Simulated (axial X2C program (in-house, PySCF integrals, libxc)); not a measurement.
**A two-component session on NaO⁺: properties at the nuclei**

Wanted for NaO⁺: properties at the nuclei, at the two-component level.

Method: two-component X2C with atomic mean-field terms, Na dyall-cv3z, O dyall-av3z; program: an in-house X2C program for linear molecules on PySCF integrals.

All values are calculated.

### 1 The job

task.json

```json
{
 "zs": [
  11,
  8
 ],
 "q": 1,
 "bas": [
  "dyall-cv3z",
  "dyall-av3z"
 ],
 "r0": 2.17,
 "levels": [
  "PBE0",
  "HF",
  "BHandHLYP",
  "r2SCAN",
  "B3LYP"
 ],
 "nst": 3
}
```

Keys: zs atomic numbers; q charge; bas basis sets; r0 starting distance in Å; levels methods (HF also brings MP2); nst determinants followed.

Run with:

```bash
$ python soeom.py task.json out
```

Nuclei are Gaussian, cores are contracted, and the Gaunt term is on.

### 2 Expectation values, lowest determinant

R = 2.501 Å. State: Ω = 1 (excess of +ω over −ω: ω = -1/2, ω = 3/2).

Output of the PBE0 run:

```text
two-component X2C + atomic mean field  PBE0
basis functions 126  fitting functions 607  grid points 4364
iter        total energy     max residual
   1       -237.269132134     1.17e-05
   2       -237.269132137     8.03e-06
   3       -237.269132138     6.62e-06
converged
one-electron -364.05849175  Coulomb 130.81554873  exact exchange -5.52424847  xc functional -17.10219093  nuclear repulsion 18.61958999  atomic mean-field constant -0.01933970
```

The highest occupied spinor is 96% O p.

| level | Eeff magnitude (GV/cm) | Ws magnitude Na (kHz) | A∥/gI Na (MHz) | qzz Na (a.u.) | A∥/gI O (MHz) | qzz O (a.u.) |
| --- | --- | --- | --- | --- | --- | --- |
| PBE0 | 0.00357 | 0.000433 | -3.66 | -0.08 | -197 | -3.42 |
| HF | 0.00465 | 0.000518 | -3.8 | -0.08 | -122 | -3.32 |
| BHandHLYP | 0.00386 | 0.000494 | -3.9 | -0.09 | -154 | -3.43 |
| r2SCAN | 0.00437 | 0.000621 | -5.15 | -0.09 | -175 | -3.43 |
| B3LYP | 0.00366 | 0.000487 | -4.47 | -0.09 | -184 | -3.47 |

Eeff is the effective electric field on the electron dipole moment in this Ω state and Ws the scalar–pseudoscalar constant (defined with the proton number Z and per Ω); A∥ is the parallel hyperfine constant, which follows by multiplying with the nuclear g factor gI = μI/(I μN); qzz is the electric field gradient, eQq0 = 234.96 MHz × Q/barn × qzz. The operators were transformed with the bare-nucleus X2C matrices.

### 3 Expectation values, a higher determinant

R = 2.501 Å. State: Ω = 2 (excess of +ω over −ω: ω = 1/2, ω = 3/2), 0.52 eV above the lowest in the PBE0 search for states (made at or near this distance, with looser thresholds).

Output of the PBE0 run:

```text
two-component X2C + atomic mean field  PBE0
basis functions 126  fitting functions 607  grid points 4364
iter        total energy     max residual
   1       -237.250112915     6.09e-05
   2       -237.250112975     3.98e-05
   3       -237.250113016     9.38e-06
   4       -237.250113019     2.30e-07
   5       -237.250113019     9.23e-08
converged
one-electron -363.93139466  Coulomb 130.68260030  exact exchange -5.51925598  xc functional -17.08231296  nuclear repulsion 18.61958999  atomic mean-field constant -0.01933970
```

The highest occupied spinor is 99% O p.

| level | Eeff magnitude (GV/cm) | Ws magnitude Na (kHz) | A∥/gI Na (MHz) | qzz Na (a.u.) | A∥/gI O (MHz) | qzz O (a.u.) |
| --- | --- | --- | --- | --- | --- | --- |
| PBE0 | 0.0172 | 0.000449 | 5.67 | -0.01 | 278 | 1.91 |
| HF | 0.0169 | 0.000293 | 4.13 | -0.02 | 295 | 1.84 |
| BHandHLYP | 0.0176 | 0.000516 | 5.9 | -0.01 | 295 | 1.92 |
| r2SCAN | 0.0187 | 0.000526 | 6.28 | -0.01 | 289 | 1.87 |
| B3LYP | 0.0177 | 0.000564 | 6.6 | -0.02 | 286 | 1.94 |

### 4 Expectation values, a higher determinant

R = 2.501 Å. State: Ω = 1 (excess of +ω over −ω: 2 × ω = 1/2), 1.24 eV above the lowest in the PBE0 search for states (made at or near this distance, with looser thresholds).

Output of the PBE0 run:

```text
two-component X2C + atomic mean field  PBE0
basis functions 126  fitting functions 607  grid points 4364
iter        total energy     max residual
   1       -237.223598275     3.49e-06
   2       -237.223598275     2.30e-06
converged
one-electron -363.89208365  Coulomb 130.63923373  exact exchange -5.50896832  xc functional -17.06203032  nuclear repulsion 18.61958999  atomic mean-field constant -0.01933970
```

The highest occupied spinor is 99% O p.

| level | Eeff magnitude (GV/cm) | Ws magnitude Na (kHz) | A∥/gI Na (MHz) | qzz Na (a.u.) | A∥/gI O (MHz) | qzz O (a.u.) |
| --- | --- | --- | --- | --- | --- | --- |
| PBE0 | 0.0187 | 0.00105 | 11.2 | -0.02 | 778 | 1.96 |
| HF | 0.0183 | 0.000775 | 8.35 | -0.02 | 754 | 1.94 |
| BHandHLYP | 0.0194 | 0.0012 | 11.8 | -0.02 | 779 | 1.98 |
| r2SCAN | 0.0198 | 0.00127 | 13 | -0.02 | 756 | 1.91 |
| B3LYP | 0.0195 | 0.00127 | 13.2 | -0.02 | 789 | 2.00 |

### 5 What came out

| quantity | value |
| --- | --- |
| lowest determinant | Ω = 1 (excess of +ω over −ω: ω = -1/2, ω = 3/2) |
| Eeff magnitude (GV/cm), PBE0 | 0.00357 |
| Ws magnitude Na (kHz), PBE0 | 0.000433 |
| A∥/gI Na (MHz), PBE0 | -3.66 |
| qzz Na (a.u.), PBE0 | -0.08 |
| higher determinant | Ω = 2 (excess of +ω over −ω: ω = 1/2, ω = 3/2) |
| Eeff magnitude (GV/cm), PBE0, higher determinant | 0.0172 |
| Ws magnitude Na (kHz), PBE0, higher determinant | 0.000449 |
| A∥/gI Na (MHz), PBE0, higher determinant | 5.67 |
| qzz Na (a.u.), PBE0, higher determinant | -0.01 |
| higher determinant | Ω = 1 (excess of +ω over −ω: 2 × ω = 1/2) |
| Eeff magnitude (GV/cm), PBE0, higher determinant | 0.0187 |
| Ws magnitude Na (kHz), PBE0, higher determinant | 0.00105 |
| A∥/gI Na (MHz), PBE0, higher determinant | 11.2 |
| qzz Na (a.u.), PBE0, higher determinant | -0.02 |

In words: In the first state, the effective field runs from 0.00357 to 0.00465 GV/cm over the mean-field levels. The expectation values come from single determinants, which for open shells can mix terms of unlike spin or miss the lowest Ω, so a determinant need not be a state. Eeff is the effective electric field on the electron dipole moment in this Ω state and Ws the scalar–pseudoscalar constant (defined with the proton number Z and per Ω); A∥ is the parallel hyperfine constant, which follows by multiplying with the nuclear g factor gI = μI/(I μN); qzz is the electric field gradient, eQq0 = 234.96 MHz × Q/barn × qzz. The operators were transformed with the bare-nucleus X2C matrices.

Time and hardware: 3 timed runs behind this (inputs of 2 atoms) took 2.1 to 2.4 s of wall time each, on one thread of Arm Neoverse N1. The hosts were shared with other jobs.
